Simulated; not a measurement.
**Molecular dynamics of CH6Al**

Input file:

```yaml
crystal:
  periodic: [false, false, false]
  atoms:
    - { symbol: Al, position_ang: [-0.008411, 0.095833, 0.009338] }
    - { symbol: H, position_ang: [0.040573, -0.166048, 1.760112] }
    - { symbol: H, position_ang: [1.340783, 0.453253, -0.746101] }
    - { symbol: C, position_ang: [-1.708429, -0.013167, -0.982184] }
    - { symbol: H, position_ang: [-2.496655, -0.532667, -0.431484] }
    - { symbol: H, position_ang: [-2.076782, 0.996405, -1.200839] }
    - { symbol: H, position_ang: [-1.578091, -0.514013, -1.946952] }
    - { symbol: H, position_ang: [0.051311, -0.319596, 2.842411] }
magnetization:
  spin_polarized: true
  initial_magnetization: 1
basis:
  gaussian: { orbitals: def2-SVP }
hamiltonian:
  xc: hf
md:
  timestep: 0.5
  n_steps: 200
  ensemble: nve
  temperature: 100.0
  initial_velocities: maxwell_boltzmann
  seed: 6917
```

Launched with:

```bash
$ dft run input.yaml --threads 1 --pin off --max-ram 2048MiB --backend cpu --events-out ev --progress --plain --runs-dir out
```

It starts at the highest image of a converged band, a first-order saddle point between two minima.

Output, in part (one step line in 3, the closing report, with atoms numbered from 0):

```
md step     0: t =     0.00 fs  T =   100.0 K  F+E_penalty+E_count = -7702.33487357 eV  E_kin = 0.077556 eV  conserved = -7702.25731757 eV  (39 SCF iters)
md step     3: t =     1.50 fs  T =    67.0 K  F+E_penalty+E_count = -7702.30873533 eV  E_kin = 0.051984 eV  conserved = -7702.25675120 eV  (28 SCF iters)
md step     6: t =     3.00 fs  T =    38.7 K  F+E_penalty+E_count = -7702.28645048 eV  E_kin = 0.030001 eV  conserved = -7702.25644956 eV  (28 SCF iters)
md step     9: t =     4.50 fs  T =    62.3 K  F+E_penalty+E_count = -7702.30526135 eV  E_kin = 0.048340 eV  conserved = -7702.25692102 eV  (29 SCF iters)
md step    12: t =     6.00 fs  T =    67.7 K  F+E_penalty+E_count = -7702.30974309 eV  E_kin = 0.052535 eV  conserved = -7702.25720782 eV  (30 SCF iters)
md step    15: t =     7.50 fs  T =    26.4 K  F+E_penalty+E_count = -7702.27688429 eV  E_kin = 0.020469 eV  conserved = -7702.25641545 eV  (30 SCF iters)
md step    18: t =     9.00 fs  T =    43.2 K  F+E_penalty+E_count = -7702.29027276 eV  E_kin = 0.033530 eV  conserved = -7702.25674227 eV  (30 SCF iters)
md step    21: t =    10.50 fs  T =    77.7 K  F+E_penalty+E_count = -7702.31752783 eV  E_kin = 0.060277 eV  conserved = -7702.25725066 eV  (30 SCF iters)
md step    24: t =    12.00 fs  T =    54.6 K  F+E_penalty+E_count = -7702.29900891 eV  E_kin = 0.042372 eV  conserved = -7702.25663644 eV  (30 SCF iters)
md step    27: t =    13.50 fs  T =    58.1 K  F+E_penalty+E_count = -7702.30134737 eV  E_kin = 0.045082 eV  conserved = -7702.25626584 eV  (31 SCF iters)
md step    30: t =    15.00 fs  T =   150.3 K  F+E_penalty+E_count = -7702.37316642 eV  E_kin = 0.116588 eV  conserved = -7702.25657796 eV  (34 SCF iters)
md step    33: t =    16.50 fs  T =   283.4 K  F+E_penalty+E_count = -7702.47741129 eV  E_kin = 0.219832 eV  conserved = -7702.25757936 eV  (38 SCF iters)
md step    36: t =    18.00 fs  T =   303.1 K  F+E_penalty+E_count = -7702.49415045 eV  E_kin = 0.235071 eV  conserved = -7702.25907991 eV  (40 SCF iters)
md step    39: t =    19.50 fs  T =   286.0 K  F+E_penalty+E_count = -7702.47633317 eV  E_kin = 0.221832 eV  conserved = -7702.25450090 eV  (32 SCF iters)
md step    42: t =    21.00 fs  T =   606.2 K  F+E_penalty+E_count = -7702.73100429 eV  E_kin = 0.470165 eV  conserved = -7702.26083935 eV  (38 SCF iters)
md step    45: t =    22.50 fs  T =   580.9 K  F+E_penalty+E_count = -7702.70740132 eV  E_kin = 0.450537 eV  conserved = -7702.25686422 eV  (39 SCF iters)
md step    48: t =    24.00 fs  T =   609.8 K  F+E_penalty+E_count = -7702.72826543 eV  E_kin = 0.472940 eV  conserved = -7702.25532521 eV  (33 SCF iters)
md step    51: t =    25.50 fs  T =   924.9 K  F+E_penalty+E_count = -7702.97736859 eV  E_kin = 0.717314 eV  conserved = -7702.26005467 eV  (38 SCF iters)
md step    54: t =    27.00 fs  T =   891.1 K  F+E_penalty+E_count = -7702.94863851 eV  E_kin = 0.691068 eV  conserved = -7702.25757033 eV  (36 SCF iters)
md step    57: t =    28.50 fs  T =  1010.0 K  F+E_penalty+E_count = -7703.04356015 eV  E_kin = 0.783328 eV  conserved = -7702.26023262 eV  (35 SCF iters)
md step    60: t =    30.00 fs  T =  1110.7 K  F+E_penalty+E_count = -7703.12007166 eV  E_kin = 0.861396 eV  conserved = -7702.25867596 eV  (35 SCF iters)
md step    63: t =    31.50 fs  T =  1039.7 K  F+E_penalty+E_count = -7703.06177177 eV  E_kin = 0.806330 eV  conserved = -7702.25544138 eV  (30 SCF iters)
md step    66: t =    33.00 fs  T =  1259.9 K  F+E_penalty+E_count = -7703.23760847 eV  E_kin = 0.977122 eV  conserved = -7702.26048636 eV  (34 SCF iters)
md step    69: t =    34.50 fs  T =  1142.3 K  F+E_penalty+E_count = -7703.14189468 eV  E_kin = 0.885959 eV  conserved = -7702.25593531 eV  (36 SCF iters)
md step    72: t =    36.00 fs  T =  1311.2 K  F+E_penalty+E_count = -7703.27880917 eV  E_kin = 1.016904 eV  conserved = -7702.26190495 eV  (36 SCF iters)
md step    75: t =    37.50 fs  T =  1293.4 K  F+E_penalty+E_count = -7703.26125692 eV  E_kin = 1.003074 eV  conserved = -7702.25818284 eV  (43 SCF iters)
md step    78: t =    39.00 fs  T =  1160.6 K  F+E_penalty+E_count = -7703.15484331 eV  E_kin = 0.900077 eV  conserved = -7702.25476633 eV  (32 SCF iters)
md step    81: t =    40.50 fs  T =  1407.4 K  F+E_penalty+E_count = -7703.35330124 eV  E_kin = 1.091533 eV  conserved = -7702.26176813 eV  (34 SCF iters)
md step    84: t =    42.00 fs  T =  1227.3 K  F+E_penalty+E_count = -7703.20631909 eV  E_kin = 0.951879 eV  conserved = -7702.25443975 eV  (35 SCF iters)
md step    87: t =    43.50 fs  T =  1372.2 K  F+E_penalty+E_count = -7703.32671325 eV  E_kin = 1.064247 eV  conserved = -7702.26246623 eV  (36 SCF iters)
md step    90: t =    45.00 fs  T =  1272.3 K  F+E_penalty+E_count = -7703.24359964 eV  E_kin = 0.986710 eV  conserved = -7702.25688976 eV  (37 SCF iters)
md step    93: t =    46.50 fs  T =  1224.2 K  F+E_penalty+E_count = -7703.20506548 eV  E_kin = 0.949441 eV  conserved = -7702.25562495 eV  (32 SCF iters)
md step    96: t =    48.00 fs  T =  1426.2 K  F+E_penalty+E_count = -7703.36868041 eV  E_kin = 1.106111 eV  conserved = -7702.26256928 eV  (36 SCF iters)
md step    99: t =    49.50 fs  T =  1179.7 K  F+E_penalty+E_count = -7703.16733682 eV  E_kin = 0.914943 eV  conserved = -7702.25239360 eV  (30 SCF iters)
md step   102: t =    51.00 fs  T =  1417.5 K  F+E_penalty+E_count = -7703.36256006 eV  E_kin = 1.099341 eV  conserved = -7702.26321906 eV  (35 SCF iters)
md step   105: t =    52.50 fs  T =  1275.2 K  F+E_penalty+E_count = -7703.24555104 eV  E_kin = 0.988969 eV  conserved = -7702.25658245 eV  (36 SCF iters)
md step   108: t =    54.00 fs  T =  1228.6 K  F+E_penalty+E_count = -7703.20858739 eV  E_kin = 0.952874 eV  conserved = -7702.25571385 eV  (31 SCF iters)
md step   111: t =    55.50 fs  T =  1409.7 K  F+E_penalty+E_count = -7703.35608860 eV  E_kin = 1.093314 eV  conserved = -7702.26277447 eV  (36 SCF iters)
md step   114: t =    57.00 fs  T =  1199.5 K  F+E_penalty+E_count = -7703.18271025 eV  E_kin = 0.930314 eV  conserved = -7702.25239620 eV  (31 SCF iters)
md step   117: t =    58.50 fs  T =  1429.4 K  F+E_penalty+E_count = -7703.37157861 eV  E_kin = 1.108554 eV  conserved = -7702.26302431 eV  (35 SCF iters)
md step   120: t =    60.00 fs  T =  1229.4 K  F+E_penalty+E_count = -7703.20900581 eV  E_kin = 0.953476 eV  conserved = -7702.25552986 eV  (30 SCF iters)
md step   123: t =    61.50 fs  T =  1283.6 K  F+E_penalty+E_count = -7703.25211792 eV  E_kin = 0.995485 eV  conserved = -7702.25663319 eV  (30 SCF iters)
md step   126: t =    63.00 fs  T =  1434.5 K  F+E_penalty+E_count = -7703.37573224 eV  E_kin = 1.112526 eV  conserved = -7702.26320602 eV  (43 SCF iters)
md step   129: t =    64.50 fs  T =  1205.1 K  F+E_penalty+E_count = -7703.18734360 eV  E_kin = 0.934606 eV  conserved = -7702.25273724 eV  (31 SCF iters)
md step   132: t =    66.00 fs  T =  1424.4 K  F+E_penalty+E_count = -7703.36691456 eV  E_kin = 1.104692 eV  conserved = -7702.26222299 eV  (36 SCF iters)
md step   135: t =    67.50 fs  T =  1225.3 K  F+E_penalty+E_count = -7703.20581602 eV  E_kin = 0.950282 eV  conserved = -7702.25553443 eV  (30 SCF iters)
md step   138: t =    69.00 fs  T =  1292.4 K  F+E_penalty+E_count = -7703.25959380 eV  E_kin = 1.002354 eV  conserved = -7702.25723988 eV  (31 SCF iters)
md step   141: t =    70.50 fs  T =  1368.4 K  F+E_penalty+E_count = -7703.32364662 eV  E_kin = 1.061309 eV  conserved = -7702.26233807 eV  (36 SCF iters)
md step   144: t =    72.00 fs  T =  1221.2 K  F+E_penalty+E_count = -7703.20171010 eV  E_kin = 0.947122 eV  conserved = -7702.25458790 eV  (30 SCF iters)
md step   147: t =    73.50 fs  T =  1410.7 K  F+E_penalty+E_count = -7703.35559820 eV  E_kin = 1.094092 eV  conserved = -7702.26150664 eV  (35 SCF iters)
md step   150: t =    75.00 fs  T =  1189.5 K  F+E_penalty+E_count = -7703.17752845 eV  E_kin = 0.922543 eV  conserved = -7702.25498595 eV  (32 SCF iters)
md step   153: t =    76.50 fs  T =  1321.9 K  F+E_penalty+E_count = -7703.28327413 eV  E_kin = 1.025232 eV  conserved = -7702.25804206 eV  (30 SCF iters)
md step   156: t =    78.00 fs  T =  1353.7 K  F+E_penalty+E_count = -7703.31141029 eV  E_kin = 1.049879 eV  conserved = -7702.26153092 eV  (35 SCF iters)
md step   159: t =    79.50 fs  T =  1247.6 K  F+E_penalty+E_count = -7703.22406679 eV  E_kin = 0.967559 eV  conserved = -7702.25650797 eV  (31 SCF iters)
md step   162: t =    81.00 fs  T =  1385.1 K  F+E_penalty+E_count = -7703.33463073 eV  E_kin = 1.074256 eV  conserved = -7702.26037452 eV  (37 SCF iters)
md step   165: t =    82.50 fs  T =  1196.9 K  F+E_penalty+E_count = -7703.18336643 eV  E_kin = 0.928263 eV  conserved = -7702.25510354 eV  (30 SCF iters)
md step   168: t =    84.00 fs  T =  1357.8 K  F+E_penalty+E_count = -7703.31201299 eV  E_kin = 1.053042 eV  conserved = -7702.25897115 eV  (37 SCF iters)
md step   171: t =    85.50 fs  T =  1314.7 K  F+E_penalty+E_count = -7703.27918832 eV  E_kin = 1.019596 eV  conserved = -7702.25959208 eV  (36 SCF iters)
md step   174: t =    87.00 fs  T =  1307.8 K  F+E_penalty+E_count = -7703.27313608 eV  E_kin = 1.014260 eV  conserved = -7702.25887640 eV  (30 SCF iters)
md step   177: t =    88.50 fs  T =  1378.9 K  F+E_penalty+E_count = -7703.32893037 eV  E_kin = 1.069426 eV  conserved = -7702.25950419 eV  (36 SCF iters)
md step   180: t =    90.00 fs  T =  1189.9 K  F+E_penalty+E_count = -7703.17762280 eV  E_kin = 0.922823 eV  conserved = -7702.25480025 eV  (32 SCF iters)
md step   183: t =    91.50 fs  T =  1387.4 K  F+E_penalty+E_count = -7703.33611653 eV  E_kin = 1.076022 eV  conserved = -7702.26009441 eV  (36 SCF iters)
md step   186: t =    93.00 fs  T =  1274.3 K  F+E_penalty+E_count = -7703.24591211 eV  E_kin = 0.988331 eV  conserved = -7702.25758150 eV  (36 SCF iters)
md step   189: t =    94.50 fs  T =  1326.1 K  F+E_penalty+E_count = -7703.28908206 eV  E_kin = 1.028447 eV  conserved = -7702.26063523 eV  (36 SCF iters)
md step   192: t =    96.00 fs  T =  1333.4 K  F+E_penalty+E_count = -7703.29260192 eV  E_kin = 1.034169 eV  conserved = -7702.25843264 eV  (35 SCF iters)
md step   195: t =    97.50 fs  T =  1198.1 K  F+E_penalty+E_count = -7703.18424448 eV  E_kin = 0.929166 eV  conserved = -7702.25507818 eV  (31 SCF iters)
md step   198: t =    99.00 fs  T =  1404.0 K  F+E_penalty+E_count = -7703.34996579 eV  E_kin = 1.088884 eV  conserved = -7702.26108216 eV  (36 SCF iters)
md step   200: t =   100.00 fs  T =  1340.7 K  F+E_penalty+E_count = -7703.30086885 eV  E_kin = 1.039829 eV  conserved = -7702.26104033 eV  (43 SCF iters)
Total energy: -7703.30086885 eV, -283.0910854452 hartree
Atom 0 at     0.116259     0.272259    -0.481725 Å, force    -0.166490     0.033645     0.036569 eV/Å
Atom 1 at    -0.617452    -1.715142     8.830038 Å, force     2.079915     0.941264    -0.950275 eV/Å
Atom 2 at     1.269392    -0.177709    -1.496935 Å, force    -0.074271     0.016076     0.011556 eV/Å
Atom 3 at    -1.792538    -0.061800    -0.963836 Å, force    -0.388555     0.869640     0.719590 eV/Å
Atom 4 at    -2.416107    -0.405309    -0.102491 Å, force     0.462046     0.240423    -0.667135 eV/Å
Atom 5 at    -2.279334     0.854411    -1.381871 Å, force     0.350320    -0.569671     0.360688 eV/Å
Atom 6 at    -1.809467    -0.802766    -1.742292 Å, force    -0.183058    -0.590120    -0.461252 eV/Å
Atom 7 at    -1.200773    -1.979108     9.096563 Å, force    -2.079907    -0.941256     0.950260 eV/Å
Dipole moment:    -0.086199     0.030086     0.068696 e Å
```

All steps were run. The conserved energy stayed within 0.77 meV per atom of its start (net change -0.47 meV per atom), so the integration is sound. The kinetic energy rose, since the run started high on the potential surface and went downhill. It ends in pieces (CH4Al + H2), so much of that is their flight and rotation, not heat. A run of 0.1 ps of so small a system gives no equilibrium averages.

Between its relaxed ends the band would form H2–H8 and break Al1–H2. These pairs go: H2–H8 1.09 → 0.69 Å, Al1–H2 1.77 → 9.55 Å. In the last frame they stand as after the step (other bonds may differ from the relaxed reactants and products). It ends as CH4Al + H2. Pairs count as bonded within 1.25 times the sum of covalent radii (0.12 Å more for H–H).

Last frame:

```xyz
8
Properties=species:S:1:pos:R:3
Al 0.116 0.272 -0.482
H -0.618 -1.715 8.830
H 1.269 -0.178 -1.497
C -1.792 -0.062 -0.964
H -2.416 -0.405 -0.102
H -2.279 0.854 -1.382
H -1.810 -0.803 -1.742
H -1.201 -1.979 9.097
```

Time of the run: 88 s on 1 thread of Arm Neoverse V2, on a shared host, peak memory 0.11 GiB.
